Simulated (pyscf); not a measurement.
PySCF, gas phase, ωB97X-D3(BJ)/def2-SVP geometries.

PBE/def2-TZVP puts the barrier of O=Cr(=O)(OH)–OH + H₂S → O=Cr(=O)(OH)–SH + water (H₂O) (four-centre exchange; singlet surface; Cr–O, H–S broken, Cr–S, H–O formed) at 60.0 kJ/mol and the reaction energy at -7.7 kJ/mol, from the separated reactants. What do r²SCAN/def2-TZVP, PBE0-D3(BJ)/def2-TZVP, ωB97M-D3(BJ)/def2-TZVP give on the same structures?

r²SCAN: ΔE‡ = 63.0 kJ/mol, ΔE = -5.2 kJ/mol; PBE0-D3(BJ): ΔE‡ = 65.2 kJ/mol, ΔE = -15.2 kJ/mol; ωB97M-D3(BJ): ΔE‡ = 84.3 kJ/mol, ΔE = -9.1 kJ/mol. PBE's barrier lies under all of them, by 3.0 to 24.4 kJ/mol. Its reaction energy lies among theirs. On the reactant side the descent ends in a complex, 29.3 kJ/mol under the separated species and 102.4 kJ/mol under the saddle at ωB97X-D3(BJ)/def2-TZVP. At ωB97X-D3(BJ)/def2-TZVP the barrier from the zero used here is 73.1 kJ/mol. This is the saddle that the search found; another between the same sides may lie lower.
